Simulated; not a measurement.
in.yaml

```yaml
crystal:
  periodic: [false, false, false]
  atoms:
    - {symbol: B, position_ang: [0.000000, 0.000000, 0.251900]}
    - {symbol: Al, position_ang: [0.000000, 0.000000, -1.688900]}
    - {symbol: H, position_ang: [0.000000, 0.000000, 1.437000]}
basis:
  gaussian: {orbitals: 6-31G}
correlation: {active_space: {window: {electrons: 5, orbitals: 5}}}
scf: {lower_state_search: off}
magnetization: {spin_polarized: true, initial_magnetization: 3}
```

```sh
$ dft run in.yaml --threads 1 --pin off --events-out ev --progress --plain --max-ram 2393MiB
```

Q: What does the program do with this input?

A: Refused. The input was made wrong on purpose (active space on unrestricted orbitals), so the run isn't a sound calculation of what was asked.
```
Error: invalid value for `correlation.active_space`: it starts from restricted Hartree–Fock orbitals; set hamiltonian.xc: hf without magnetization.spin_polarized
```

Run time: the run behind this (3 atoms in its input) lasted 0.03 s of wall time on one thread of Arm Neoverse V1. The host was shared, and the program was a development build.
